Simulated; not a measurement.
Input file:

```yaml
crystal:
  periodic: [false, false, false]
  atoms:
    - {symbol: B, position_ang: [0.000000, 0.000000, 0.000000]}
    - {symbol: F, position_ang: [0.000000, 0.000000, 2.335000]}
basis:
  gaussian: {orbitals: def2-mTZVP}
correlation: {active_space: {ras: {orbitals: [5, 0, 31], electrons: 7, max_holes: 2, max_particles: 2}, fixed_orbitals: true}}
accuracy: high
```

```sh
$ dft run in.yaml --threads 1 --pin off --events-out ev --progress --plain --max-ram 2393MiB
```

Problem. One thing in this input was set wrong on purpose, beside settings that are merely unusual. What is the gravest fault, and what does the program do?

Solution. Electron count of the space is wrong. How the run ends: stopped by an error.
```
628 factors; integrals over basis functions are off by at most 3.9e-9 eV
mean field evaluation 1: about -3369.4101 eV, gradient 4.0e1 eV
mean field evaluation 2: about -3369.4106 eV, gradient 4.0e1 eV
mean field evaluation 4: about -3372.8401 eV, gradient 2.5e0 eV
mean field evaluation 8: about -3372.8979 eV, gradient 1.7e-1 eV
mean field evaluation 16: about -3370.8888 eV, gradient 3.3e1 eV
mean field -3372.89817747 eV, -123.9517217895 hartree, gradient 5.3e-8 eV, S^2 0.000000; 1 other end points of the search recorded, 0 dependent functions left out
reference -3372.89817747 eV, -123.9517217895 hartree; 7, 7 occupied and 31, 31 virtual orbitals, 628 factors
Error: 7 electrons in 36 orbitals form no window around the highest filled level of the reference
```

Cost: the calculation behind this (2 atoms in its input) lasted 0.27 s of wall time on one thread of Arm Neoverse V1. The host was shared, so the time is rough. The program was a development build.
